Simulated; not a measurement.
Input for the program: R-CCSD(T)/aug-cc-pVTZ on HF (SMILES F) with ghost functions, monomers drawn apart or pushed together.

Input:
```yaml
crystal:
  periodic: [false, false, false]
  atoms:
    - {symbol: F, position_ang: [-0.08442001, 0.71660412, -0.14915627]}
    - {symbol: H, position_ang: [-0.04780698, 0.55089004, 0.76703706]}
basis:
  gaussian:
    orbitals: aug-cc-pVTZ
    ghost_atoms:
      - {symbol: F, position_ang: [0.60955384, -0.49948803, 3.76925930]}
      - {symbol: H, position_ang: [1.28443326, -1.13625961, 3.76657673]}
magnetization: {spin_polarized: false}
correlation: {method: ccsd_t, electrons: outside_noble_gas}
scf: {lower_state_search: off}
```

It printed:

```
WARN dft: RAYON_NUM_THREADS=2 ignored (pool sized by the plan → 2); use --threads N
Functional definition: HF
these checks for a lower state are left out or cut short: stability, starts, cluster_reference, orbital_swaps, neighbouring_geometries, increment
integrals: 0.26 GiB planned
824 factors; integrals over basis functions are off by at most 1.6e-3 eV
mean field: 0.19 GiB planned
mean field evaluation 1: about -2721.7999 eV, gradient 2.5e1 eV
mean field evaluation 2: about -2721.7999 eV, gradient 2.5e1 eV
mean field evaluation 4: about -2722.7719 eV, gradient 1.2e0 eV
mean field evaluation 8: about -2722.7768 eV, gradient 5.7e-5 eV
mean field -2722.77681040 eV, -100.0602022177 hartree, gradient 2.1e-6 eV, S^2 0.000000; 0 other end points of the search recorded, 0 dependent functions left out
1 core orbitals not correlated
reference -2722.77681040 eV, -100.0602022177 hartree; 4, 4 occupied and 133, 133 virtual orbitals, 824 factors
second order -7.63627743 eV of doubles, -0.00000000 eV of singles
coupled cluster: 0.55 GiB planned
cycle   1  -7.51270942 eV  change    1.2e-1 eV  update   4.7e-2
cycle   2  -7.63890037 eV  change   -1.3e-1 eV  update   1.3e-2
cycle   3  -7.67054525 eV  change   -3.2e-2 eV  update   5.7e-3
cycle   4  -7.66531736 eV  change    5.2e-3 eV  update   9.5e-4
cycle   5  -7.66502711 eV  change    2.9e-4 eV  update   3.0e-4
cycle   6  -7.66512692 eV  change   -1.0e-4 eV  update   7.6e-5
cycle   7  -7.66510046 eV  change    2.6e-5 eV  update   2.3e-5
cycle   8  -7.66509044 eV  change    1.0e-5 eV  update   6.3e-6
cycle   9  -7.66508892 eV  change    1.5e-6 eV  update   2.1e-6
perturbative correction -0.20707842 eV, -0.0076099916 hartree
Total energy: -2730.64897773 eV, -100.3494990313 hartree
Checks for a lower state left out: stability, starts, cluster_reference, orbital_swaps, neighbouring_geometries, increment
```

The calculation finished and met its thresholds.

Cost: around 4 core-seconds (rough).
